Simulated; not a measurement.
Input (PBE0/6-31G*):

Input:
```yaml
crystal:
  periodic: [false, false, false]
  atoms:
    - {symbol: C, position_ang: [-0.03415619, 1.19399997, -0.12080902]}
    - {symbol: S, position_ang: [-0.02347166, -0.61225806, 0.14914978]}
    - {symbol: H, position_ang: [1.25486952, -0.89535581, -0.19243828]}
    - {symbol: H, position_ang: [-1.07686297, 1.49906130, -0.05446919]}
    - {symbol: H, position_ang: [0.53441517, 1.62178100, 0.70286010]}
    - {symbol: H, position_ang: [0.40044527, 1.43812083, -1.08501611]}
    - {symbol: H, position_ang: [-0.53238339, -1.03147827, -1.03247883]}
basis:
  gaussian:
    orbitals: 6-31G*
hamiltonian:
  xc: {name: PBE0}
total_charge: 1
```

End of the output:

```
integrals: 0.01 GiB planned
472 factors; integrals over basis functions are off by at most 6.9e-4 eV
mean field: 0.10 GiB planned
mean field evaluation 1: about -11934.3586 eV, gradient 4.9e1 eV
mean field evaluation 2: about -11933.1923 eV, gradient 5.0e1 eV
mean field evaluation 4: about -11939.9933 eV, gradient 1.1e0 eV
mean field evaluation 8: about -11939.9863 eV, gradient 4.7e-3 eV
mean field -11939.98632512 eV, -438.7864042348 hartree, gradient 1.5e-5 eV, S^2 0.000000; 0 other end points of the search recorded, 0 dependent functions left out
reference -11939.98634101 eV, -438.7864048188 hartree; 13, 13 occupied and 31, 31 virtual orbitals, 472 factors
Total energy: -11939.98634101 eV, -438.7864048188 hartree
```
